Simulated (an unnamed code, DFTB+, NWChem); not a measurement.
## C4H8O (ethyl vinyl ether): the atomisation enthalpy at 298 K, rung by rung

C4H8O has 13 atoms, charge 0, and is taken as a singlet. SMILES: `C=COCC`. The coordinates come from a PBE0-D4/def2-TZVP relaxation. This is one conformer, not always the lowest.

```csv
atom,x (Å),y (Å),z (Å)
C,-1.4839,-0.0167,1.6488
C,-0.8110,-1.0005,1.0579
O,0.0797,-0.9127,0.0564
C,0.3490,0.3826,-0.4457
C,1.3653,0.2571,-1.5495
H,-2.1681,-0.2648,2.4479
H,-1.3856,1.0246,1.3753
H,-0.9348,-2.0355,1.3593
H,-0.5836,0.8295,-0.8132
H,0.7230,1.0161,0.3686
H,2.2905,-0.1847,-1.1751
H,0.9848,-0.3722,-2.3561
H,1.5951,1.2425,-1.9599
```

Each level gives the atomisation enthalpy at 298 K (kJ/mol). The values are calculated. The thermal term (zero-point and 298 K enthalpy, harmonic and unscaled) is that of PBE0-D4/def2-TZVP; the spin-orbit lowering of the free atoms at 298 K, 0.5 kJ/mol by their spectra, is taken off.

Measured value to compare with: CRC Handbook of Chemistry and Physics gives the atomisation enthalpy at 298 K of the gas as 5002 kJ/mol.

```csv
level,kind,program,value (kJ/mol),computed − measured,CPU time (all runs)
DFTB3-D3(BJ),semi-empirical,DFTB+,5150,+148,–
SVWN5/cc-pVDZ,LDA,unnamed code,5708,+706,13 s
PBE/cc-pVDZ,GGA,unnamed code,5048,+46,20 s
TPSS/cc-pVDZ,meta-GGA,NWChem,4953,-49,–
BHLYP/cc-pVDZ,global hybrid,NWChem,4753,-249,–
M06-2X/cc-pVDZ,hybrid meta-GGA,NWChem,4931,-71,–
CAM-B3LYP/cc-pVDZ,range-separated hybrid,NWChem,4938,-64,–
B2PLYP/cc-pVDZ,double hybrid,unnamed code,4820,-182,32 s
MP2/cc-pVDZ,perturbation theory,unnamed code,4680,-322,1.6 s
CCSD(T)/cc-pVDZ,coupled cluster or CI,unnamed code,4617,-385,2 min
```

Nearest: PBE/cc-pVDZ (+46 kJ/mol); farthest: SVWN5/cc-pVDZ (+706 kJ/mol). Computed less measured by kind, in kJ/mol (cc-pVDZ rows): semi-empirical +148; LDA +706; GGA +46; meta-GGA -49; global hybrid -249 to -71; range-separated hybrid -64; double hybrid -182; perturbation theory -322; coupled cluster or CI -385. Wave-function methods converge slowly with the basis and bind too weakly in sets of this size; that is part of their error here. CPU times are rough (shared hosts, several kinds of processor): they show what a rung costs within a factor of a few.

Hardware used for the timed runs behind this: 1 to 4 threads of various AMD EPYC, Arm Neoverse and Intel Xeon processors. The machines were shared, and the unnamed code was a development build.
